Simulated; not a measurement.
in.yaml

```yaml
crystal:
  periodic: [false, false, false]
  atoms:
    - {symbol: F, position_ang: [0.000000, 0.531807, 2.589900]}
    - {symbol: Ga, position_ang: [0.000000, -0.245165, 0.995240]}
    - {symbol: Ga, position_ang: [0.000000, 0.081069, -1.694897]}
    - {symbol: H, position_ang: [0.000000, 1.327290, -0.418434]}
basis:
  gaussian: {orbitals: cc-pVDZ, fitting: {mean_field: def2-universal-jkfit}}
total_charge: 1
magnetization: {spin_polarized: false, initial_magnetization: 1}
correlation: {active_space: {ras: {orbitals: [6, 1, 37], electrons: 13, max_holes: 2, max_particles: 2}, fixed_orbitals: true}}
charge: 1
```

```sh
$ dft run in.yaml --threads 1 --pin off --events-out ev --progress --plain --max-ram 2393MiB
```

(1) What does the program do with this input?

Results:

(1) Refused. The input was made wrong on purpose (unknown input key), so the run isn't a sound calculation of what was asked.
```
Error: YAML parse error: error: line 13 column 1: unknown field `charge`, expected one of crystal, accuracy, basis, kpoints, hamiltonian, magnetization, projection, total_charge, correlation, batch, efield, external_charges, scf, relax, neb, saddle, md, ramp, phonons, dielectric, real_time, elastic, magnetic_configurations, gw, evaluate, workflow, output, checkpoint, execution
  --> <input>:13:1
   |
11 | magnetization: {spin_polarized: false, initial_magnetization: 1}
12 | correlation: {active_space: {ras: {orbitals: [6, 1, 37], electron…
13 | charge: 1
   | ^ unknown field `charge`, expected one of crystal, accuracy, basis, kpoints, hamiltonian, magnetization, projection, total_charge, correlation, batch, efield, external_charges, scf, relax, neb, saddle, md, ramp, phonons, dielectric, real_time, elastic, magnetic_configurations, gw, evaluate, workflow, output, checkpoint, execution
```

Time and hardware: the calculation behind this (4 atoms in its input) lasted 0.03 s of wall time on one thread of Arm Neoverse V1. The host was shared, so the time is rough. The program was a development build.
